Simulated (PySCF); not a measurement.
C3H6N2.
Numbering: `[CH2:1]=[CH:2]/[CH:3]=[N:4]/[NH2:5]` (hydrogens: H6, H7 on C1; H8 on C2; H9 on C3; H10, H11 on N5)

Cartesian coordinates in Å at the PBE0/6-31G* level; atoms count from 1:
```xyz
11
C3H6N2 angstrom
C      2.100    0.453   -0.416
C      0.995   -0.291   -0.281
C     -0.346    0.211   -0.493
N     -1.358   -0.566   -0.351
N     -2.595   -0.034   -0.484
H      2.049    1.503   -0.696
H      3.090    0.039   -0.250
H      1.061   -1.340    0.003
H     -0.465    1.268   -0.775
H     -2.660    0.799   -1.068
H     -3.261   -0.744   -0.758
```

The calculation used PBE0/6-31G* geometry optimisation, gas phase (PySCF).

Masses are those of the commonest isotopes; rigid-rotor values at the optimised geometry. The values belong to one conformer with, in the numbering `[CH2:1]=[CH:2]/[CH:3]=[N:4]/[NH2:5]`, C1–C2–C3–N4 180°, C3–N4–N5–H 26° and 155°.

(1) Give the principal moments of inertia and the rotational constants in cm⁻¹.

(2) What kind of rotor is it?

(3) Is it planar, by Δ = Ic − Ia − Ib?

(4) Give the other two planar moments, Paa and Pbb, and the rms extents of the mass along the axes.

(5) Predict some low-J microwave lines.

Results:

(1) Ia = 14.56, Ib = 214.63, Ic = 228.67 u·Å²; 505379 MHz·u·Å²/I gives 34717, 2355 and 2210 MHz, that is A = 1.15804, B = 0.07854, C = 0.07372 cm⁻¹.

(2) A near-prolate asymmetric top: κ = (2 × 2355 − 34717 − 2210)/(34717 − 2210) = -0.99.

(3) Not planar: Δ = Ic − Ia − Ib = -0.52 u·Å². For a rigid frame Δ = −2 Σ m c², so Σ m c² = 0.26 u·Å² lies off the ab plane: 0.21 from hydrogen and 0.05 from heavier atoms. The atom farthest from that plane is 0.35 Å away.

(4) Paa = Σ m a² = (Ib + Ic − Ia)/2 = 214.37 and Pbb = Σ m b² = (Ia + Ic − Ib)/2 = 14.30 u·Å². With the mass M = 70.05 u, the rms extents √(P/M) along a, b and c are 1.75, 0.45, 0.06 Å.

(5) The dipole components are |μa| = 0.81 D, |μb| = 1.42 D, |μc| = 1.19 D. Intensities carry the squares of the components, which stand as 0.32 : 1.00 : 0.70 (a : b : c). Some lines, for components of 0.1 D or more:

```tsv
type	branch	J(Ka,Kc)	MHz	lower level (cm⁻¹)
a	R	4(1,3) ← 3(1,2)	18547	2.010
b	R	3(2,2) ← 2(1,1)	110782	1.546
c	R	3(2,2) ← 2(1,2)	111215	1.531
c	Q	4(3,2) ← 4(2,2)	162168	5.851
b	Q	4(3,1) ← 4(2,2)	162168	5.851
b	Q	3(3,0) ← 3(2,1)	162172	5.241
b	Q	3(3,1) ← 3(2,2)	162174	5.241
b	R	4(3,2) ← 3(2,1)	180432	5.241
c	R	4(3,1) ← 3(2,1)	180432	5.241
c	R	4(3,2) ← 3(2,2)	180434	5.241
c	Q	4(4,1) ← 4(3,1)	227042	11.260
```

No PBE0/6-31G* frequencies stand behind this structure, so it isn't proved a minimum. No vibrational averaging or centrifugal distortion is included, and the geometry carries the error of its method. A rigid rotor knows nothing of inversion at nitrogen, which can split or shift real lines. Quadrupole hyperfine structure (14N) is left out.

The PBE0/6-31G* geometry optimisation behind this (11 atoms in its input) took 18 s of wall time on one thread of Arm Neoverse N1, with a peak memory of 0.37 GiB. The host was shared with other jobs, which can slow a run.
